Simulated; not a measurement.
A made-up structure of C$_{4}$H$_{3}$ (charge -1), closed shell:

C1  (-0.765, 0.983, 0.017)
C2  (0.102, -0.035, 0.196)
C3  (1.020, -0.775, 1.085)
C4  (0.821, -1.145, -0.206)
H5  (-1.263, 1.156, -0.935)
H6  (-0.994, 1.669, 0.831)
H7  (-1.129, 0.845, 1.003)
(Å)

It is relaxed with PBE-D4/def2-SVPD and then PBE0-D4/def2-TZVPD. Atoms count as bonded within 1.22 times the sum of their covalent radii (H–H: 0.88 Å). The end point is not checked to be a true minimum.

(1) Does its bonding change? (A judgement: the text doesn't fix the answer.)

Answers

(1) Computed: Yes. Formed: none; broken: H6–H7.

Where it ends: The first stage lowers the energy by 3.65 eV in 7 steps. It ends as C₄H₃ ([CH3][C]1[C][C]1), total charge -1:
C1  (-0.878, 0.941, 0.235)
C2  (0.169, -0.098, 0.307)
C3  (1.045, -0.789, 1.100)
C4  (0.930, -1.025, -0.350)
H5  (-1.263, 1.089, -0.784)
H6  (-0.489, 1.901, 0.598)
H7  (-1.721, 0.679, 0.887)
(Å)

Labels in which every atom is bracketed show which atoms are joined, not bond orders.

For scale, one of the runs: PBE0-D4/def2-TZVPD relaxation, 175 basis functions, launched by `dft run in.yaml --threads 2 --pin off --events-out ev --progress --plain --max-ram 4352MiB`. Hardware: 2 CPU threads of an Arm Neoverse V1, shared host. Wall time about 18 s.
